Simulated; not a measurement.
## Nudged elastic band run: BH$_{6}$NS

Input:

```yaml
crystal:
  periodic: [false, false, false]
  atoms:
    - { symbol: B, position_ang: [0.09816, -0.414961, 0.270011] }
    - { symbol: "N", position_ang: [0.086943, -0.417089, 1.664404] }
    - { symbol: H, position_ang: [-0.756306, -0.531857, 2.216211] }
    - { symbol: H, position_ang: [0.928692, -0.358268, 2.227173] }
    - { symbol: H, position_ang: [1.149791, -0.308261, -0.309628] }
    - { symbol: H, position_ang: [-0.949273, -0.514011, -0.321863] }
    - { symbol: S, position_ang: [-0.525258, 3.274204, 0.880729] }
    - { symbol: H, position_ang: [-1.73519, 2.905162, 0.400518] }
    - { symbol: H, position_ang: [-0.296757, 2.039283, 1.383246] }
basis:
  gaussian: { orbitals: def2-SVP }
hamiltonian:
  xc: b3lyp
  dispersion: d4
neb:
  order_check: false
  images: 5
  f_tol: 0.03
  max_iterations: 60
  final_atoms:
    - { symbol: B, position_ang: [-0.09819347, 0.48291221, 0.20264395] }
    - { symbol: "N", position_ang: [-0.01210095, 0.11907677, 1.8416246] }
    - { symbol: H, position_ang: [-0.70860545, -0.5717609, 2.13076662] }
    - { symbol: H, position_ang: [0.91148617, -0.2303686, 2.1071899] }
    - { symbol: H, position_ang: [0.96425785, 0.12028819, -0.26335338] }
    - { symbol: H, position_ang: [-1.06950607, -0.11523682, -0.2161902] }
    - { symbol: S, position_ang: [-0.23214456, 2.38042401, 0.0718829] }
    - { symbol: H, position_ang: [-1.57636345, 2.49742314, 0.18136657] }
    - { symbol: H, position_ang: [-0.17802808, 0.991444, 2.35487004] }
  initial_path:
    images:
      - { positions_ang: [[0.09816, -0.414961, 0.270011], [0.086943, -0.417089, 1.664404], [-0.756306, -0.531857, 2.216211], [0.928692, -0.358268, 2.227173], [1.149791, -0.308261, -0.309628], [-0.949273, -0.514011, -0.321863], [-0.525258, 3.274204, 0.880729], [-1.73519, 2.905162, 0.400518], [-0.296757, 2.039283, 1.383246]] }
      - { positions_ang: [[0.06398389, -0.27927878, 0.18145901], [0.0560701, -0.2765052, 1.74437365], [-0.79925937, -0.43995717, 2.28928933], [0.91015643, -0.14801239, 2.29583414], [1.10869679, -0.21218331, -0.40304154], [-0.97765741, -0.34389992, -0.411707], [-0.43763269, 2.86907597, 0.81419002], [-1.67675219, 2.76692661, 0.39393049], [-0.24680355, 1.73803618, 1.50647291]] }
      - { positions_ang: [[0.02980777, -0.14359656, 0.09290701], [0.02519719, -0.13592139, 1.82434329], [-0.84221274, -0.34805733, 2.36236766], [0.89162087, 0.06224322, 2.36449528], [1.06760257, -0.11610562, -0.49645508], [-1.00604181, -0.17378883, -0.50155099], [-0.35000737, 2.46394794, 0.74765103], [-1.61831438, 2.62869121, 0.38734297], [-0.1968501, 1.43678937, 1.62969982]] }
      - { positions_ang: [[-0.00436834, -0.00791433, 0.00435502], [-0.00567571, 0.00466241, 1.90431294], [-0.8851661, -0.2561575, 2.43544599], [0.8730853, 0.27249883, 2.43315642], [1.02650836, -0.02002794, -0.58986862], [-1.03442622, -0.00367775, -0.59139499], [-0.26238206, 2.05881991, 0.68111205], [-1.55987657, 2.49045582, 0.38075546], [-0.14689666, 1.13554255, 1.75292674]] }
      - { positions_ang: [[-0.03564339, 0.15569451, 0.07045133], [-0.00781746, 0.04280053, 1.88341683], [-0.82631255, -0.36135863, 2.3338862], [0.88588559, 0.10487635, 2.32450091], [1.00575819, 0.0267441, -0.48103021], [-1.0461195, -0.0408641, -0.46632673], [-0.25230289, 2.16602127, 0.47803567], [-1.5653722, 2.49277826, 0.31429249], [-0.1572738, 1.0875097, 1.9535745]] }
      - { positions_ang: [[-0.06691843, 0.31930336, 0.13654764], [-0.0099592, 0.08093865, 1.86252071], [-0.767459, -0.46655977, 2.23232641], [0.89868588, -0.06274612, 2.21584541], [0.98500802, 0.07351615, -0.37219179], [-1.05781279, -0.07805046, -0.34125847], [-0.24222373, 2.27322264, 0.27495929], [-1.57086782, 2.4951007, 0.24782953], [-0.16765094, 1.03947685, 2.15422227]] }
      - { positions_ang: [[-0.09819347, 0.48291221, 0.20264395], [-0.01210095, 0.11907677, 1.8416246], [-0.70860545, -0.5717609, 2.13076662], [0.91148617, -0.2303686, 2.1071899], [0.96425785, 0.12028819, -0.26335338], [-1.06950607, -0.11523682, -0.2161902], [-0.23214456, 2.38042401, 0.0718829], [-1.57636345, 2.49742314, 0.18136657], [-0.17802808, 0.991444, 2.35487004]] }
```

Run as:

```bash
$ dft run input.yaml --threads 1 --pin off --max-ram 2048MiB --backend cpu --events-out ev --progress --plain --runs-dir out
```

Output, in part (warnings, iteration lines, the closing report on the highest movable image, with atoms numbered from 0):

```
NEB end point (image 0): max|allowed force component| = 2.291e-2 eV/Å (the criterion of neb.relax_end_points is 1.000e-2)
NEB end point (image 6): max|allowed force component| = 7.349e-3 eV/Å (the criterion of neb.relax_end_points is 1.000e-2)
NEB iter   1: max|band force component| = 5.886e0 eV/Å  barrier→ = 3.5797 eV  barrier← = 3.8017 eV  Δτ_max = 0.2000 Å  (171 SCF iters)
NEB iter   2: max|band force component| = 3.107e0 eV/Å  barrier→ = 1.9003 eV  barrier← = 2.1223 eV  Δτ_max = 0.2000 Å  (139 SCF iters)
NEB iter   3: max|band force component| = 3.206e0 eV/Å  barrier→ = 1.1670 eV  barrier← = 1.3891 eV  Δτ_max = 0.1007 Å  (139 SCF iters)
NEB iter   4: max|band force component| = 1.450e0 eV/Å  barrier→ = 1.0949 eV  barrier← = 1.3169 eV  Δτ_max = 0.1962 Å  (139 SCF iters)
NEB iter   5: max|band force component| = 1.425e0 eV/Å  barrier→ = 1.0053 eV  barrier← = 1.2274 eV  Δτ_max = 0.1223 Å  (144 SCF iters)
NEB iter   6: max|band force component| = 1.108e0 eV/Å  barrier→ = 0.8206 eV  barrier← = 1.0426 eV  Δτ_max = 0.0856 Å  (140 SCF iters)
NEB iter   7: max|band force component| = 7.528e-1 eV/Å  barrier→ = 0.7229 eV  barrier← = 0.9449 eV  Δτ_max = 0.0787 Å  (140 SCF iters)
NEB iter   8: max|band force component| = 1.161e0 eV/Å  barrier→ = 0.7136 eV  barrier← = 0.9357 eV  CI = image 4  Δτ_max = 0.1984 Å  (139 SCF iters)
NEB iter   9: max|band force component| = 1.005e0 eV/Å  barrier→ = 0.9396 eV  barrier← = 1.1617 eV  CI = image 4  Δτ_max = 0.0996 Å  (135 SCF iters)
NEB iter  10: max|band force component| = 3.954e-1 eV/Å  barrier→ = 0.9069 eV  barrier← = 1.1290 eV  CI = image 4  Δτ_max = 0.0311 Å  (135 SCF iters)
NEB iter  11: max|band force component| = 2.459e-1 eV/Å  barrier→ = 0.8930 eV  barrier← = 1.1150 eV  CI = image 4  Δτ_max = 0.0268 Å  (131 SCF iters)
NEB iter  12: max|band force component| = 1.302e-1 eV/Å  barrier→ = 0.8895 eV  barrier← = 1.1115 eV  CI = image 4  Δτ_max = 0.0112 Å  (138 SCF iters)
NEB iter  13: max|band force component| = 6.121e-2 eV/Å  barrier→ = 0.8883 eV  barrier← = 1.1103 eV  CI = image 4  Δτ_max = 0.0096 Å  (110 SCF iters)
NEB iter  14: max|band force component| = 5.175e-2 eV/Å  barrier→ = 0.8874 eV  barrier← = 1.1094 eV  CI = image 4  Δτ_max = 0.0133 Å  (117 SCF iters)
NEB iter  15: max|band force component| = 2.910e-2 eV/Å  barrier→ = 0.8872 eV  barrier← = 1.1092 eV  CI = image 4  Δτ_max = 0.0000 Å  (243 SCF iters)
Total energy: -13095.24348817 eV, -481.2413219153 hartree
Atom 0 at    -0.031101     0.181962     0.274832 Å, force     0.024195    -0.021528     0.031077 eV/Å
Atom 1 at    -0.016558     0.045746     1.803375 Å, force    -0.017003     0.019148    -0.027803 eV/Å
Atom 2 at    -0.822260    -0.406672     2.231384 Å, force     0.003847    -0.008961    -0.000609 eV/Å
Atom 3 at     0.840278    -0.310109     2.223305 Å, force     0.003040    -0.004042    -0.006078 eV/Å
Atom 4 at     1.045203     0.065664    -0.260908 Å, force    -0.012262    -0.004517    -0.000921 eV/Å
Atom 5 at    -1.021432    -0.208978    -0.295801 Å, force     0.010634     0.011700     0.005120 eV/Å
Atom 6 at    -0.256322     2.389450     0.375581 Å, force    -0.006864    -0.003125    -0.007729 eV/Å
Atom 7 at    -1.608503     2.405554     0.431896 Å, force    -0.001696     0.010317     0.005434 eV/Å
Atom 8 at    -0.128504     1.511584     1.627136 Å, force    -0.003890     0.001006     0.001509 eV/Å
Dipole moment:    -0.163819    -0.148556     0.533966 e Å
```

The forces met the threshold. A vibrational analysis at the climbing image gives one clearly imaginary mode, 1067i cm⁻¹: a first-order saddle point. The orbitals stay closed-shell, which can raise the energy where a bond breaks towards radicals; this wasn't checked here.

Final band (atoms are numbered from 1 in the order of the input):

| image | path coordinate (Å) | energy (kJ/mol) | S7–H9 (Å) | B1–S7 (Å) | N2–H9 (Å) |
| --- | --- | --- | --- | --- | --- |
| 0 | 0.00 | 0.0 | 1.35 | 3.79 | 2.50 |
| 1 | 0.47 | 0.7 | 1.35 | 3.53 | 2.53 |
| 2 | 0.94 | 7.8 | 1.35 | 3.11 | 2.30 |
| 3 | 1.41 | 39.0 | 1.37 | 2.64 | 1.94 |
| 4 | 1.88 | 85.6 | 1.53 | 2.22 | 1.48 |
| 5 | 2.47 | -4.8 | 2.17 | 1.97 | 1.05 |
| 6 | 3.07 | -21.4 | 2.67 | 1.91 | 1.03 |

Time of the run: 3.2 min on 1 thread of Arm Neoverse V2 (shared host), peak memory 0.16 GiB.
